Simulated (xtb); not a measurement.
H$_{3}$N, charge +2, singlet, geometry from GFN2-xTB of the parent state (a state made from the parent by changing its charge); xtb 6.7.1 with GFN2-xTB.

Here is a job for xtb.
```
$ xtb mol.xyz --gfn 2 --chrg 2 --uhf 0 --json

# file mol.xyz
4

N     -0.00088861     0.00220129     0.11002386
H      0.01587655     0.93846578    -0.27548989
H      0.81249024    -0.48875726    -0.24050098
H     -0.82214652    -0.46511757    -0.25417613
```

What the program printed (banner, timings and long lists left out):

```
   ID    Z sym.   atoms
    1    7 N      1
    2    1 H      2-4

           -------------------------------------------------
          |                Calculation Setup                |
           -------------------------------------------------

           -------------------------------------------------
          |                 G F N 2 - x T B                 |
           -------------------------------------------------

          ...................................................
          :                      SETUP                      :
          :.................................................:
          :  # basis functions                   7          :
          :  # atomic orbitals                   7          :
          :  # shells                            5          :
          :  # electrons                         6          :
          :  max. iterations                   250          :
          :  Hamiltonian                  GFN2-xTB          :
          :  restarted?                      false          :
          :  GBSA solvation                  false          :
          :  PC potential                    false          :
          :  electronic temp.          300.0000000     K    :
          :  accuracy                    1.0000000          :
          :  -> integral cutoff          0.2500000E+02      :
          :  -> integral neglect         0.1000000E-07      :
          :  -> SCF convergence          0.1000000E-05 Eh   :
          :  -> wf. convergence          0.1000000E-03 e    :
          :  Broyden damping             0.4000000          :
          :  net charge                          2          :
          :  unpaired electrons                  0          :
          ...................................................

 iter      E             dE          RMSdq      gap      omega  full diag
   1     -2.7884522 -0.278845E+01  0.103E+01    2.76       0.0  T
   2     -2.8260860 -0.376338E-01  0.583E+00    0.91       1.0  T
   3     -2.7401941  0.858920E-01  0.121E+01    0.00       1.0  T
   4     -2.8309590 -0.907649E-01  0.395E+00    0.25       1.0  T
   5     -2.8353753 -0.441635E-02  0.280E+00    0.03       1.0  T
   6     -2.8285902  0.678516E-02  0.441E+00    0.40       1.0  T
   7     -2.8360891 -0.749894E-02  0.275E+00    0.15       1.0  T
   8     -2.8421211 -0.603199E-02  0.825E-01    0.09       1.0  T
   9     -2.8424964 -0.375333E-03  0.509E-01    0.08       1.0  T
[...]
         :: total energy              -2.786590124840 Eh    ::
[...]
         4        0.5276           -1.2367369             -33.6533 (LUMO)
         5                         -0.6026325             -16.3985
         6                         -0.4517620             -12.2931
         7                         -0.4517620             -12.2931
      -------------------------------------------------------------
                  HL-Gap            0.0027650 Eh            0.0752 eV
             Fermi-level           -1.2377118 Eh          -33.6799 eV

     #   Z          covCN         q      C6AA      α(0)
     1   7 N        2.580     0.442    14.710     5.696
     2   1 H        0.860     0.519     0.312     0.876
     3   1 H        0.860     0.519     0.312     0.876
     4   1 H        0.860     0.519     0.312     0.876

 Mol. C6AA /au·bohr⁶  :         30.293578
 Mol. C8AA /au·bohr⁸  :        567.070901
 Mol. α(0) /au        :          8.322730

Wiberg/Mayer (AO) data.
largest (>0.10) Wiberg bond orders for each atom

 ---------------------------------------------------------------------------
     #   Z sym  total        # sym  WBO       # sym  WBO       # sym  WBO
 ---------------------------------------------------------------------------
     1   7 N    1.932 --     3 H    0.644     4 H    0.644     2 H    0.644
     2   1 H    0.654 --     1 N    0.644
     3   1 H    0.654 --     1 N    0.644
     4   1 H    0.654 --     1 N    0.644
 ---------------------------------------------------------------------------

Topologies differ in total number of bonds
Writing topology from bond orders to xtbtopo.mol

molecular dipole:
                 x           y           z       tot (Debye)
 q only:        0.005      -0.013      -0.664
   full:        0.004      -0.011      -0.542       1.377
molecular quadrupole (traceless):
                xx          xy          yy          xz          yz          zz
 q only:        1.046       0.001       1.045       0.025      -0.063      -2.091
  q+dip:        1.213       0.001       1.212       0.029      -0.073      -2.426
   full:        0.821       0.000       0.820       0.020      -0.049      -1.641

           -------------------------------------------------
          | TOTAL ENERGY               -2.786590124840 Eh   |
          | GRADIENT NORM               0.133990209955 Eh/α |
          | HOMO-LUMO GAP               0.075238477012 eV   |
           -------------------------------------------------

normal termination of xtb
```
